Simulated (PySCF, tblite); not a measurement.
# C3H4F2O2: bond homolysis, EPR parameters, part 2 of 3

tblite 0.8.0 and PySCF 2.14.0. Atoms count from 0.

## (12) Single point (C₃H₃F₂O₂ radical, O=[C]OCC(F)F): M06-2X/def2-TZVP

Geometry: GFN2-xTB.

Job settings and geometry (Å):

```
{"job": {"kind": "sp", "xc": "M06-2X", "basis": "def2-TZVP", "grid": 3}, "charge": 0, "multiplicity": 2}
O      1.941148    -0.124016     1.171562
C      1.826933     0.019919    -0.008330
O      0.885904     0.362862    -0.801771
C     -0.442335     0.693605    -0.281746
C     -1.172705    -0.564226     0.177622
F     -2.303506    -0.213128     0.832405
F     -1.557046    -1.309455    -0.879815
H     -0.344343     1.380026     0.563041
H     -0.974568     1.160931    -1.111185
H     -0.568923    -1.197399     0.846406
```

What it wrote:

```text
coarse grid: 43920 points
cycle   1  E = -466.0170074331  dE =  1.338e+00  |g| = 7.166e-01  |ddm| = 1.938e+00
cycle   2  E = -465.8430338111  dE =  1.740e-01  |g| = 1.049e+00  |ddm| = 8.904e-01
cycle   3  E = -466.2048541229  dE = -3.618e-01  |g| = 1.495e-01  |ddm| = 5.073e-01
cycle   4  E = -466.2118305320  dE = -6.976e-03  |g| = 5.884e-02  |ddm| = 9.473e-02
cycle   5  E = -466.2131008567  dE = -1.270e-03  |g| = 1.060e-02  |ddm| = 4.031e-02
cycle   6  E = -466.2131750793  dE = -7.422e-05  |g| = 4.509e-03  |ddm| = 1.527e-02
cycle   7  E = -466.2131920879  dE = -1.701e-05  |g| = 2.283e-03  |ddm| = 7.469e-03
cycle   8  E = -466.2131971113  dE = -5.023e-06  |g| = 1.165e-03  |ddm| = 3.946e-03
final grid: 128472 points
cycle   9  E = -466.2139570199  dE = -1.381e-05  |g| = 1.333e-03  |ddm| = 1.007e-02
cycle  10  E = -466.2139579652  dE = -9.453e-07  |g| = 1.063e-03  |ddm| = 1.841e-03
cycle  11  E = -466.2139584024  dE = -4.372e-07  |g| = 3.609e-04  |ddm| = 6.898e-04
cycle  12  E = -466.2139586467  dE = -2.444e-07  |g| = 2.184e-04  |ddm| = 7.215e-04
cycle  13  E = -466.2139587389  dE = -9.215e-08  |g| = 9.940e-05  |ddm| = 4.690e-04
cycle  14  E = -466.2139587736  dE = -3.465e-08  |g| = 4.423e-05  |ddm| = 4.148e-04
cycle  15  E = -466.2139587753  dE = -1.752e-09  |g| = 2.080e-05  |ddm| = 7.569e-05
converged SCF energy = -466.2139587753
```

Run time: 53 s. Hardware: 1 thread of Arm Neoverse V2, shared host; peak memory 0.8 GiB.

## (13) Geometry optimisation with GFN2-xTB

This step treats C3H3F2O2 radical, labelled `O=COC[C](F)F` (the label fixes atoms and charge, not where charge and spin sit).

Job settings and geometry (Å):

```
{"job": {"kind": "relax", "xc": "GFN2-xTB", "basis": "xTB"}, "charge": 0, "multiplicity": 2}
O      1.764200    -0.063800     1.164700
C      1.819500     0.020700    -0.041600
O      0.873900     0.347600    -0.850200
C     -0.403000     0.694300    -0.299500
C     -1.152000    -0.576700     0.197400
F     -2.289800    -0.206500     0.820900
F     -1.534100    -1.314600    -0.882600
H      2.749500    -0.185500    -0.600100
H     -0.259800     1.327900     0.588400
H     -0.985800     1.178000    -1.054200
```

What it wrote:

```text
step      E/eV     max force
  0    -692.60398    2.551
  1    -692.73576    2.532
  2    -692.77948    1.159
  3    -692.80774    0.407
  4    -692.82170    0.313
  5    -692.82946    0.405
  6    -692.83677    0.405
  7    -692.84312    0.315
  8    -692.84950    0.203
  9    -692.85395    0.163
 10    -692.85618    0.099
 11    -692.85688    0.053
 12    -692.85719    0.049
 13    -692.85752    0.052
 14    -692.85783    0.052
 15    -692.85817    0.048
 16    -692.85853    0.053
 17    -692.85894    0.059
 18    -692.85934    0.054
 19    -692.85976    0.062
 20    -692.86021    0.064
 21    -692.86066    0.058
 22    -692.86100    0.043
 23    -692.86117    0.033
 24    -692.86126    0.028
 25    -692.86135    0.030
 26    -692.86145    0.038
 27    -692.86158    0.035
 28    -692.86172    0.037
 29    -692.86190    0.043
 30    -692.86210    0.039
 31    -692.86227    0.035
 32    -692.86239    0.028
 33    -692.86247    0.027
 34    -692.86258    0.034
 35    -692.86275    0.044
 36    -692.86297    0.048
 37    -692.86321    0.055
 38    -692.86348    0.048
 39    -692.86382    0.053
 40    -692.86429    0.072
 41    -692.86482    0.072
 42    -692.86518    0.055
 43    -692.86543    0.048
 44    -692.86562    0.083
 45    -692.86596    0.087
 46    -692.86638    0.083
 47    -692.86745    0.137
 48    -692.86804    0.132
 49    -692.86901    0.125
 50    -692.86915    0.097
 51    -692.86976    0.054
 52    -692.86983    0.021
 53    -692.86987    0.020
 54    -692.86996    0.021
 55    -692.87001    0.022
 56    -692.87004    0.020
 57    -692.87007    0.016
 58    -692.87009    0.012
 59    -692.87010    0.013
 60    -692.87011    0.017
 61    -692.87013    0.014
 62    -692.87015    0.012
 63    -692.87018    0.013
 64    -692.87019    0.011
 65    -692.87021    0.015
 66    -692.87024    0.018
 67    -692.87032    0.023
 68    -692.87048    0.033
 69    -692.87083    0.114
 70    -692.87148    0.102
 71    -692.86342    1.058
 72    -692.87294    0.207
 73    -692.87378    0.086
 74    -692.87569    0.169
 75    -692.86601    0.973
 76    -692.87664    0.106
 77    -692.87723    0.119
 78    -692.87111    0.735
 79    -692.87841    0.143
 80    -692.87912    0.099
 81    -692.87051    0.864
 82    -692.88016    0.091
 83    -692.88082    0.103
 84    -692.87889    0.589
 85    -692.88213    0.104
 86    -692.88270    0.138
 87    -692.88305    0.276
 88    -692.88376    0.204
 89    -692.88403    0.079
 90    -692.88469    0.083
 91    -692.88505    0.105
 92    -692.88531    0.066
 93    -692.88558    0.063
 94    -692.88587    0.063
 95    -692.88611    0.076
 96    -692.88635    0.054
 97    -692.88633    0.162
 98    -692.88696    0.055
 99    -692.88726    0.064
100    -692.88754    0.057
101    -692.88766    0.056
102    -692.88783    0.030
103    -692.88786    0.067
104    -692.88791    0.012
105    -692.88792    0.009
```

The steps of the relaxation: (not every step is listed) (the energy doesn't fall at every step)

| step | energy from step 0 (eV) | largest force (eV/Å) |
| --- | --- | --- |
| 0 | 0.0000 | 2.5512 |
| 1 | -0.1318 | 2.5321 |
| 2 | -0.1755 | 1.1594 |
| 3 | -0.2038 | 0.4074 |
| 4 | -0.2177 | 0.3128 |
| 5 | -0.2255 | 0.4054 |
| 6 | -0.2328 | 0.4047 |
| 7 | -0.2391 | 0.3149 |
| 8 | -0.2455 | 0.2029 |
| 17 | -0.2550 | 0.0586 |
| 26 | -0.2575 | 0.0376 |
| 35 | -0.2588 | 0.0440 |
| 44 | -0.2616 | 0.0830 |
| 53 | -0.2659 | 0.0198 |
| 62 | -0.2662 | 0.0122 |
| 71 | -0.2594 | 1.0580 |
| 80 | -0.2751 | 0.0991 |
| 89 | -0.2801 | 0.0792 |
| 98 | -0.2830 | 0.0549 |
| 100 | -0.2836 | 0.0573 |
| 101 | -0.2837 | 0.0561 |
| 102 | -0.2839 | 0.0304 |
| 103 | -0.2839 | 0.0672 |
| 104 | -0.2839 | 0.0118 |
| 105 | -0.2839 | 0.0090 |

Distances of close pairs at the start and the end, largest changes first:

| bond | before (Å) | after (Å) | change (Å) |
| --- | --- | --- | --- |
| C3–C4 | 1.557 | 1.488 | -0.069 |
| C1–O2 | 1.286 | 1.318 | +0.031 |
| C3–H9 | 1.069 | 1.098 | +0.029 |
| C4–F6 | 1.363 | 1.339 | -0.023 |
| O0–C1 | 1.211 | 1.195 | -0.016 |
| C4–F5 | 1.349 | 1.336 | -0.014 |
| O2–C3 | 1.433 | 1.440 | +0.007 |
| C3–H8 | 1.100 | 1.095 | -0.005 |

The next job starts from the end point, and lists it.

## (14) Harmonic vibrations with GFN2-xTB

Job settings and geometry (Å):

```
{"job": {"kind": "ir", "xc": "GFN2-xTB", "basis": "xTB"}, "charge": 0, "multiplicity": 2}
O      1.344187    -0.826605     0.855561
C      1.710323    -0.097415    -0.017322
O      0.966991     0.736494    -0.716354
C     -0.437355     0.818045    -0.407119
C     -0.985589    -0.427496     0.194190
F     -1.826626    -0.284686     1.221869
F     -1.449696    -1.366017    -0.641255
H      2.749929    -0.026469    -0.377982
H     -0.582203     1.640371     0.301878
H     -0.907404     1.055180    -1.370361
```

What it wrote:

```text
mode    cm-1     km/mol
  1      35.9      0.54
  2      45.4      1.42
  3     154.6      1.13
  4     301.3     35.84
  5     337.0     28.56
  6     352.6     21.46
  7     392.5      7.47
  8     504.6     10.26
  9     782.6      9.51
 10     874.0     27.73
 11     909.1     18.13
 12     931.6      6.42
 13     958.9     73.01
 14    1116.8     90.77
 15    1152.0     97.31
 16    1221.9    161.80
 17    1241.9    120.76
 18    1295.8     76.25
 19    1325.8     25.82
 20    1391.8     13.85
 21    1775.9    426.26
 22    2836.3     51.52
 23    2899.6      0.94
 24    2948.1      3.10
ZPE 154.234  H(298)-E 175.768  G(298)-E 69.215 kJ/mol  S 357.38 J/(mol K)
```

The strongest bands and the atoms that carry them (share of the mass-weighted mode):

| cm⁻¹ | km/mol | atoms |
| --- | --- | --- |
| 959 | 73.0 | C3 36 %, O2 22 %, H9 17 % |
| 1117 | 90.8 | C1 34 %, O2 30 %, H9 23 % |
| 1152 | 97.3 | H8 30 %, C4 28 %, H9 14 % |
| 1222 | 161.8 | C4 40 %, H9 23 %, H8 17 % |
| 1242 | 120.8 | C4 53 %, H9 16 % |
| 1296 | 76.2 | H8 35 %, C4 17 %, C3 15 %, H9 12 % |
| 1776 | 426.3 | C1 59 %, O0 39 % |
| 2836 | 51.5 | H7 93 % |

## (15) Single point (C₃H₃F₂O₂ radical, O=COC[C](F)F): M06-2X/def2-TZVP

Geometry: GFN2-xTB.

The job, as its differences from that of step 14:

```diff
@@ -1,2 +1,2 @@
-{"job": {"kind": "ir", "xc": "GFN2-xTB", "basis": "xTB"}, "charge": 0, "multiplicity": 2}
+{"job": {"kind": "sp", "xc": "M06-2X", "basis": "def2-TZVP", "grid": 3}, "charge": 0, "multiplicity": 2}
 O      1.344187    -0.826605     0.855561
```

What it wrote:

```text
coarse grid: 43920 points
cycle   1  E = -465.9919986614  dE =  1.410e+00  |g| = 7.353e-01  |ddm| = 2.182e+00
cycle   2  E = -465.8394460608  dE =  1.526e-01  |g| = 1.033e+00  |ddm| = 1.102e+00
cycle   3  E = -466.1958627764  dE = -3.564e-01  |g| = 1.238e-01  |ddm| = 5.732e-01
cycle   4  E = -466.2003850222  dE = -4.522e-03  |g| = 6.767e-02  |ddm| = 9.407e-02
cycle   5  E = -466.2022607798  dE = -1.876e-03  |g| = 1.173e-02  |ddm| = 6.540e-02
cycle   6  E = -466.2024209586  dE = -1.602e-04  |g| = 4.900e-03  |ddm| = 3.508e-02
cycle   7  E = -466.2024525125  dE = -3.155e-05  |g| = 2.017e-03  |ddm| = 1.144e-02
cycle   8  E = -466.2024560126  dE = -3.500e-06  |g| = 1.015e-03  |ddm| = 4.656e-03
final grid: 128472 points
cycle   9  E = -466.2032042550  dE = -9.567e-06  |g| = 1.921e-03  |ddm| = 8.537e-03
cycle  10  E = -466.2032043140  dE = -5.897e-08  |g| = 2.005e-03  |ddm| = 2.046e-03
cycle  11  E = -466.2032053725  dE = -1.059e-06  |g| = 1.955e-04  |ddm| = 9.203e-04
cycle  12  E = -466.2032053984  dE = -2.588e-08  |g| = 8.517e-05  |ddm| = 3.083e-04
cycle  13  E = -466.2032054040  dE = -5.569e-09  |g| = 2.762e-05  |ddm| = 1.334e-04
converged SCF energy = -466.2032054040
```

It took 47 s on 1 thread of Arm Neoverse V2, shared host; peak memory 0.88 GiB.

## (16) Relaxing the molecule with GFN2-xTB

This step treats CHO₂ radical, labelled `[O]C=O` (the label fixes atoms and charge, not where charge and spin sit).

Job settings and geometry (Å):

```
{"job": {"kind": "relax", "xc": "GFN2-xTB", "basis": "xTB"}, "charge": 0, "multiplicity": 2}
O      1.764200    -0.063800     1.164700
C      1.819500     0.020700    -0.041600
O      0.873900     0.347600    -0.850200
H      2.735600    -0.179900    -0.625800
```

What it wrote:

```text
step      E/eV     max force
  0    -290.68708    5.288
  1    -290.99752    2.428
  2    -291.08352    1.493
  3    -291.12288    0.928
  4    -291.13109    0.321
  5    -291.13451    0.229
  6    -291.13868    0.240
  7    -291.14008    0.127
  8    -291.14038    0.060
  9    -291.14048    0.042
 10    -291.14057    0.052
 11    -291.14061    0.026
 12    -291.14061    0.005
```

Along the way:

| step | energy from step 0 (eV) | largest force (eV/Å) |
| --- | --- | --- |
| 0 | 0.0000 | 5.2877 |
| 1 | -0.3104 | 2.4282 |
| 2 | -0.3964 | 1.4933 |
| 3 | -0.4358 | 0.9282 |
| 4 | -0.4440 | 0.3212 |
| 5 | -0.4474 | 0.2294 |
| 6 | -0.4516 | 0.2404 |
| 7 | -0.4530 | 0.1268 |
| 8 | -0.4533 | 0.0602 |
| 9 | -0.4534 | 0.0422 |
| 10 | -0.4535 | 0.0516 |
| 11 | -0.4535 | 0.0261 |
| 12 | -0.4535 | 0.0050 |

Close pairs (by a distance rule), those that changed most:

| bond | before (Å) | after (Å) | change (Å) |
| --- | --- | --- | --- |
| C1–H3 | 1.105 | 1.211 | +0.106 |
| C1–O2 | 1.286 | 1.198 | -0.088 |
| O0–C1 | 1.211 | 1.199 | -0.012 |

The final coordinates are the input of the step that follows.

## (17) Infrared spectrum with GFN2-xTB

Job settings and geometry (Å):

```
{"job": {"kind": "ir", "xc": "GFN2-xTB", "basis": "xTB"}, "charge": 0, "multiplicity": 2}
O      1.857618    -0.088040     1.146100
C      1.688650     0.056407    -0.031613
O      0.904500     0.342425    -0.891636
H      2.742476    -0.186064    -0.575709
```

What it wrote:

```text
mode    cm-1     km/mol
  1     644.8     64.40
  2     778.7      6.34
  3    1008.8     21.36
  4    1217.0     10.89
  5    1793.1      5.70
  6    1980.7    393.40
ZPE 44.400  H(298)-E 55.038  G(298)-E -17.760 kJ/mol  S 244.17 J/(mol K)
```

Which atoms move in the most intense modes:

| cm⁻¹ | km/mol | atoms |
| --- | --- | --- |
| 645 | 64.4 | C1 56 %, O2 22 %, O0 22 % |
| 779 | 6.3 | C1 55 %, H3 33 % |
| 1009 | 21.4 | H3 90 % |
| 1217 | 10.9 | O0 38 %, O2 38 %, C1 18 % |
| 1793 | 5.7 | H3 90 % |
| 1981 | 393.4 | C1 65 %, O2 16 %, O0 16 % |

## (18) Optimising the geometry with GFN2-xTB

This step treats C₂H₃F₂ radical, labelled `[CH2]C(F)F` (the label fixes atoms and charge, not where charge and spin sit).

Job settings and geometry (Å):

```
{"job": {"kind": "relax", "xc": "GFN2-xTB", "basis": "xTB"}, "charge": 0, "multiplicity": 2}
C     -0.384300     0.673500    -0.284200
C     -1.159500    -0.564200     0.163000
F     -2.261400    -0.212400     0.832800
F     -1.537100    -1.305800    -0.892200
H     -0.272000     1.330900     0.601000
H     -0.987500     1.178900    -1.068300
H     -0.553500    -1.200900     0.848900
```

What it wrote:

```text
step      E/eV     max force
  0    -412.76553    2.841
  1    -412.92645    1.716
  2    -413.00235    0.600
  3    -413.03043    0.581
  4    -413.06072    0.522
  5    -413.07935    0.603
  6    -413.09713    0.567
  7    -413.11546    0.400
  8    -413.13190    0.353
  9    -413.14193    0.251
 10    -413.14686    0.207
 11    -413.15001    0.182
 12    -413.15223    0.116
 13    -413.15304    0.068
 14    -413.15328    0.057
 15    -413.15347    0.045
 16    -413.15368    0.050
 17    -413.15381    0.032
 18    -413.15388    0.024
 19    -413.15392    0.022
 20    -413.15398    0.030
 21    -413.15407    0.040
 22    -413.15419    0.040
 23    -413.15434    0.039
 24    -413.15458    0.053
 25    -413.15502    0.087
 26    -413.15568    0.118
 27    -413.15637    0.113
 28    -413.15702    0.078
 29    -413.15738    0.067
 30    -413.15773    0.084
 31    -413.15837    0.117
 32    -413.15885    0.193
 33    -413.15989    0.105
 34    -413.16053    0.131
 35    -413.16089    0.107
 36    -413.16124    0.084
 37    -413.16150    0.038
 38    -413.16168    0.035
 39    -413.16173    0.029
 40    -413.16182    0.020
 41    -413.16186    0.015
 42    -413.16189    0.014
 43    -413.16191    0.016
 44    -413.16194    0.023
 45    -413.16197    0.025
 46    -413.16201    0.028
 47    -413.16205    0.025
 48    -413.16208    0.033
 49    -413.16210    0.010
```

Along the way: (not every step is listed)

| step | energy from step 0 (eV) | largest force (eV/Å) |
| --- | --- | --- |
| 0 | 0.0000 | 2.8409 |
| 1 | -0.1609 | 1.7156 |
| 2 | -0.2368 | 0.5997 |
| 3 | -0.2649 | 0.5811 |
| 4 | -0.2952 | 0.5215 |
| 5 | -0.3138 | 0.6032 |
| 6 | -0.3316 | 0.5673 |
| 7 | -0.3499 | 0.4004 |
| 8 | -0.3664 | 0.3531 |
| 11 | -0.3845 | 0.1821 |
| 14 | -0.3877 | 0.0570 |
| 17 | -0.3883 | 0.0319 |
| 20 | -0.3884 | 0.0298 |
| 23 | -0.3888 | 0.0391 |
| 26 | -0.3902 | 0.1181 |
| 29 | -0.3918 | 0.0673 |
| 32 | -0.3933 | 0.1926 |
| 35 | -0.3954 | 0.1068 |
| 38 | -0.3961 | 0.0353 |
| 41 | -0.3963 | 0.0149 |
| 44 | -0.3964 | 0.0231 |
| 45 | -0.3964 | 0.0248 |
| 46 | -0.3965 | 0.0279 |
| 47 | -0.3965 | 0.0246 |
| 48 | -0.3965 | 0.0329 |
| 49 | -0.3966 | 0.0099 |

Distances of close pairs at the start and the end, largest changes first:

| bond | before (Å) | after (Å) | change (Å) |
| --- | --- | --- | --- |
| C0–C1 | 1.527 | 1.466 | -0.061 |
| C0–H5 | 1.111 | 1.070 | -0.040 |
| C0–H4 | 1.108 | 1.070 | -0.038 |
| C1–F2 | 1.337 | 1.368 | +0.031 |
| C1–F3 | 1.344 | 1.356 | +0.012 |
| C1–H6 | 1.115 | 1.113 | -0.002 |

The next job starts from the end point, and lists it.

## (19) Infrared spectrum with GFN2-xTB

Job settings and geometry (Å):

```
{"job": {"kind": "ir", "xc": "GFN2-xTB", "basis": "xTB"}, "charge": 0, "multiplicity": 2}
C     -0.631418     0.766512    -0.186697
C     -1.207492    -0.530880     0.179517
F     -2.227241    -0.409976     1.082671
F     -1.720960    -1.185557    -0.890790
H     -0.456964     1.492098     0.580488
H     -0.438846     0.988017    -1.216125
H     -0.472338    -1.220250     0.652004
```

What it wrote:

```text
mode    cm-1     km/mol
  1      52.1      0.53
  2     358.8      4.72
  3     406.1     27.19
  4     455.6      9.19
  5     590.4     48.82
  6     859.7     42.75
  7     937.2     94.47
  8    1054.2    141.43
  9    1136.5     64.48
 10    1225.5     16.27
 11    1241.7     19.04
 12    1333.8     15.00
 13    2729.0     20.79
 14    3158.1      0.22
 15    3219.9      0.89
ZPE 112.202  H(298)-E 127.658  G(298)-E 38.824 kJ/mol  S 297.95 J/(mol K)
```

The strongest bands and the atoms that carry them (share of the mass-weighted mode):

| cm⁻¹ | km/mol | atoms |
| --- | --- | --- |
| 406 | 27.2 | H4 23 %, H5 22 %, F3 20 %, C0 12 % |
| 590 | 48.8 | C0 32 %, C1 24 %, F2 19 %, F3 11 % |
| 860 | 42.8 | H4 28 %, H5 20 %, C0 17 %, F3 17 % |
| 937 | 94.5 | C1 43 %, F2 25 %, C0 15 % |
| 1054 | 141.4 | C1 50 %, H5 15 %, C0 11 %, F3 10 % |
| 1136 | 64.5 | C1 38 %, H6 26 %, C0 16 % |
| 1242 | 19.0 | H6 74 %, C1 19 % |
| 2729 | 20.8 | H6 94 % |

## (20) Single point (CHO2 radical): M06-2X/def2-TZVP

Geometry: GFN2-xTB.

Job settings and geometry (Å):

```
{"job": {"kind": "sp", "xc": "M06-2X", "basis": "def2-TZVP", "grid": 3}, "charge": 0, "multiplicity": 2}
O      1.857618    -0.088040     1.146100
C      1.688650     0.056407    -0.031613
O      0.904500     0.342425    -0.891636
H      2.742476    -0.186064    -0.575709
```

What it wrote:

```text
coarse grid: 18016 points
cycle   1  E = -188.9376849498  dE =  6.734e-01  |g| = 5.794e-01  |ddm| = 1.236e+00
cycle   2  E = -188.8547227532  dE =  8.296e-02  |g| = 8.037e-01  |ddm| = 6.372e-01
cycle   3  E = -189.0744529998  dE = -2.197e-01  |g| = 2.844e-02  |ddm| = 3.348e-01
cycle   4  E = -189.0750319551  dE = -5.790e-04  |g| = 8.425e-03  |ddm| = 2.756e-02
cycle   5  E = -189.0751128101  dE = -8.085e-05  |g| = 3.336e-03  |ddm| = 1.091e-02
cycle   6  E = -189.0751224708  dE = -9.661e-06  |g| = 2.794e-03  |ddm| = 4.044e-03
final grid: 52096 points
cycle   7  E = -189.0755179498  dE =  3.550e-06  |g| = 5.671e-03  |ddm| = 5.502e-03
cycle   8  E = -189.0754766974  dE =  4.125e-05  |g| = 1.219e-02  |ddm| = 7.838e-03
cycle   9  E = -189.0755298663  dE = -5.317e-05  |g| = 3.860e-04  |ddm| = 5.352e-03
cycle  10  E = -189.0755299538  dE = -8.751e-08  |g| = 1.967e-04  |ddm| = 2.835e-04
cycle  11  E = -189.0755299979  dE = -4.408e-08  |g| = 1.050e-04  |ddm| = 2.402e-04
cycle  12  E = -189.0755300062  dE = -8.279e-09  |g| = 2.318e-05  |ddm| = 1.031e-04
converged SCF energy = -189.0755300062
```

It took 5.3 s on 1 thread of Arm Neoverse V2, shared host.

## (21) Single point (C₂H₃F₂ radical): M06-2X/def2-TZVP

Geometry: GFN2-xTB.

Job settings and geometry (Å):

```
{"job": {"kind": "sp", "xc": "M06-2X", "basis": "def2-TZVP", "grid": 3}, "charge": 0, "multiplicity": 2}
C     -0.631418     0.766512    -0.186697
C     -1.207492    -0.530880     0.179517
F     -2.227241    -0.409976     1.082671
F     -1.720960    -1.185557    -0.890790
H     -0.456964     1.492098     0.580488
H     -0.438846     0.988017    -1.216125
H     -0.472338    -1.220250     0.652004
```

What it wrote:

```text
coarse grid: 28376 points
cycle   1  E = -277.5611801404  dE =  4.756e-01  |g| = 4.743e-01  |ddm| = 1.333e+00
cycle   2  E = -277.5482933700  dE =  1.289e-02  |g| = 5.731e-01  |ddm| = 5.001e-01
cycle   3  E = -277.6445338775  dE = -9.624e-02  |g| = 3.063e-02  |ddm| = 2.366e-01
cycle   4  E = -277.6450283661  dE = -4.945e-04  |g| = 1.513e-02  |ddm| = 3.329e-02
cycle   5  E = -277.6451568558  dE = -1.285e-04  |g| = 4.660e-03  |ddm| = 1.506e-02
cycle   6  E = -277.6451750173  dE = -1.816e-05  |g| = 1.825e-03  |ddm| = 5.881e-03
cycle   7  E = -277.6451773741  dE = -2.357e-06  |g| = 1.033e-03  |ddm| = 2.266e-03
final grid: 86184 points
cycle   8  E = -277.6455179947  dE = -7.457e-06  |g| = 1.660e-03  |ddm| = 7.500e-03
cycle   9  E = -277.6455180426  dE = -4.782e-08  |g| = 1.760e-03  |ddm| = 1.674e-03
cycle  10  E = -277.6455188847  dE = -8.421e-07  |g| = 1.610e-04  |ddm| = 8.354e-04
cycle  11  E = -277.6455188998  dE = -1.514e-08  |g| = 8.716e-05  |ddm| = 1.739e-04
cycle  12  E = -277.6455189046  dE = -4.829e-09  |g| = 1.922e-05  |ddm| = 8.098e-05
converged SCF energy = -277.6455189046
```

Run time: 14 s. Hardware: 1 thread of Arm Neoverse V2, shared host.

## (22) Optimising the geometry with GFN2-xTB

This step treats CHO radical, labelled `[CH]=O` (the label fixes atoms and charge, not where charge and spin sit).

Job settings and geometry (Å):

```
{"job": {"kind": "relax", "xc": "GFN2-xTB", "basis": "xTB"}, "charge": 0, "multiplicity": 2}
O      1.764200    -0.063800     1.164700
C      1.819500     0.020700    -0.041600
H      2.755500    -0.202100    -0.602000
```

What it wrote:

```text
step      E/eV     max force
  0    -179.40174    2.796
  1    -179.34969    4.996
  2    -179.45626    0.559
  3    -179.45951    0.254
  4    -179.46223    0.217
  5    -179.46305    0.144
  6    -179.46330    0.032
  7    -179.46331    0.005
```

The steps of the relaxation: (the energy doesn't fall at every step)

| step | energy from step 0 (eV) | largest force (eV/Å) |
| --- | --- | --- |
| 0 | 0.0000 | 2.7958 |
| 1 | 0.0520 | 4.9956 |
| 2 | -0.0545 | 0.5590 |
| 3 | -0.0578 | 0.2543 |
| 4 | -0.0605 | 0.2173 |
| 5 | -0.0613 | 0.1444 |
| 6 | -0.0616 | 0.0321 |
| 7 | -0.0616 | 0.0051 |

Close pairs (by a distance rule), those that changed most:

| bond | before (Å) | after (Å) | change (Å) |
| --- | --- | --- | --- |
| O0–C1 | 1.211 | 1.180 | -0.030 |
| C1–H2 | 1.113 | 1.098 | -0.015 |

The next job starts from the end point, and lists it.

## (23) Infrared spectrum with GFN2-xTB

Job settings and geometry (Å):

```
{"job": {"kind": "ir", "xc": "GFN2-xTB", "basis": "xTB"}, "charge": 0, "multiplicity": 2}
O      1.745531    -0.057736     1.156736
C      1.849557     0.010023    -0.016741
H      2.744152    -0.197412    -0.618844
```

What it wrote:

```text
mode    cm-1     km/mol
  1    1045.4     35.37
  2    1948.2     76.80
  3    2756.1     51.01
ZPE 34.391  H(298)-E 44.390  G(298)-E -22.382 kJ/mol  S 223.95 J/(mol K)
```

The strongest bands and the atoms that carry them (share of the mass-weighted mode):

| cm⁻¹ | km/mol | atoms |
| --- | --- | --- |
| 1045 | 35.4 | H2 78 %, C1 15 % |
| 1948 | 76.8 | C1 56 %, O0 43 % |
| 2756 | 51.0 | H2 93 % |

(Continued in part 3 of 3.)
